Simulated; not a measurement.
Born–Oppenheimer molecular dynamics of C2H4N (7 atoms, charge -1, multiplicity 1). It starts at the highest image of a converged band. Of that band: Neighbouring images differ by up to 1.2 eV, so the band resolves the path poorly. A vibrational analysis at the climbing image gives one clearly imaginary mode, 1620i cm⁻¹: a first-order saddle point.

Level of theory: UKS B3LYP-D4/def2-SVP.

```json
{
  "ensemble": "NVE (velocity Verlet)",
  "time step": "0.5 fs",
  "steps asked": "200",
  "starting velocities drawn for": "100 K",
  "seed": "9405"
}
```

Frames 1 fs apart, positions in Å.

Velocities at 65.0 fs (Å/ps):

```
C 4.53 4.32 -7.61
C -0.10 -8.04 -1.87
N -6.77 -0.84 5.48
H -21.27 -23.61 33.05
H -5.09 27.38 11.78
H 40.15 30.27 37.10
H 27.44 22.02 -45.22
```

```xyz
7
Properties=species:S:1:pos:R:3 time_fs=65.0 energy_less_start_eV=-0.626 T=1070
C -0.601 0.713 -0.217
C 0.033 -0.452 0.180
N 1.436 -0.540 0.437
H -1.665 0.818 -0.502
H 0.059 1.530 -0.530
H -0.804 -0.537 1.033
H 1.577 -1.557 0.214
7
Properties=species:S:1:pos:R:3 time_fs=66.0 energy_less_start_eV=-0.579 T=996
C -0.597 0.718 -0.225
C 0.033 -0.459 0.179
N 1.428 -0.541 0.442
H -1.685 0.793 -0.465
H 0.054 1.559 -0.522
H -0.763 -0.519 1.066
H 1.605 -1.534 0.173
7
Properties=species:S:1:pos:R:3 time_fs=67.0 energy_less_start_eV=-0.583 T=1002
C -0.591 0.723 -0.234
C 0.035 -0.465 0.181
N 1.419 -0.543 0.446
H -1.701 0.769 -0.421
H 0.048 1.589 -0.520
H -0.721 -0.523 1.092
H 1.637 -1.510 0.140
7
Properties=species:S:1:pos:R:3 time_fs=68.0 energy_less_start_eV=-0.638 T=1087
C -0.586 0.728 -0.244
C 0.037 -0.467 0.185
N 1.408 -0.545 0.448
H -1.709 0.745 -0.371
H 0.040 1.617 -0.524
H -0.682 -0.549 1.109
H 1.671 -1.488 0.115
7
Properties=species:S:1:pos:R:3 time_fs=69.0 energy_less_start_eV=-0.743 T=1250
C -0.581 0.732 -0.254
C 0.041 -0.467 0.191
N 1.396 -0.547 0.450
H -1.709 0.724 -0.316
H 0.027 1.641 -0.534
H -0.647 -0.596 1.118
H 1.707 -1.468 0.096
7
Properties=species:S:1:pos:R:3 time_fs=70.0 energy_less_start_eV=-0.894 T=1482
C -0.575 0.736 -0.265
C 0.046 -0.464 0.198
N 1.383 -0.549 0.450
H -1.700 0.708 -0.257
H 0.009 1.657 -0.548
H -0.620 -0.663 1.118
H 1.743 -1.451 0.085
7
Properties=species:S:1:pos:R:3 time_fs=71.0 energy_less_start_eV=-1.071 T=1757
C -0.569 0.739 -0.275
C 0.051 -0.458 0.207
N 1.371 -0.552 0.448
H -1.685 0.698 -0.195
H -0.013 1.666 -0.566
H -0.601 -0.748 1.109
H 1.778 -1.435 0.081
7
Properties=species:S:1:pos:R:3 time_fs=72.0 energy_less_start_eV=-1.252 T=2035
C -0.564 0.741 -0.285
C 0.056 -0.449 0.218
N 1.359 -0.555 0.446
H -1.665 0.694 -0.133
H -0.039 1.668 -0.587
H -0.592 -0.848 1.089
H 1.809 -1.420 0.084
7
Properties=species:S:1:pos:R:3 time_fs=73.0 energy_less_start_eV=-1.403 T=2268
C -0.559 0.741 -0.294
C 0.062 -0.437 0.230
N 1.348 -0.559 0.443
H -1.643 0.698 -0.072
H -0.065 1.664 -0.611
H -0.591 -0.958 1.056
H 1.836 -1.405 0.095
7
Properties=species:S:1:pos:R:3 time_fs=74.0 energy_less_start_eV=-1.500 T=2418
C -0.555 0.739 -0.303
C 0.067 -0.422 0.243
N 1.339 -0.562 0.439
H -1.621 0.709 -0.013
H -0.090 1.659 -0.638
H -0.598 -1.072 1.008
H 1.856 -1.392 0.112
7
Properties=species:S:1:pos:R:3 time_fs=75.0 energy_less_start_eV=-1.531 T=2466
C -0.551 0.735 -0.310
C 0.071 -0.407 0.257
N 1.332 -0.566 0.434
H -1.601 0.727 0.043
H -0.110 1.653 -0.668
H -0.610 -1.184 0.944
H 1.870 -1.382 0.135
7
Properties=species:S:1:pos:R:3 time_fs=76.0 energy_less_start_eV=-1.503 T=2424
C -0.549 0.728 -0.316
C 0.075 -0.391 0.272
N 1.328 -0.569 0.428
H -1.583 0.752 0.095
H -0.124 1.649 -0.699
H -0.624 -1.286 0.863
H 1.876 -1.377 0.164
```

Of the whole run (100 fs, mean temperature of the second half 2017 K): The conserved energy stayed within 0.85 meV per atom of its start (net change -0.33 meV per atom), so the integration is sound. The system heated up, since it started high on the potential surface and ran downhill. A run of 0.1 ps of so small a system gives no equilibrium averages. The orbitals stay closed-shell, which can raise the energy where a bond breaks towards radicals; this wasn't checked here. Limits of this set-up: an anion without diffuse functions, the dipole of an ion depends on the origin.

Time of the run: 7.6 min on 1 thread of Arm Neoverse V1 (shared host), peak memory 0.13 GiB.
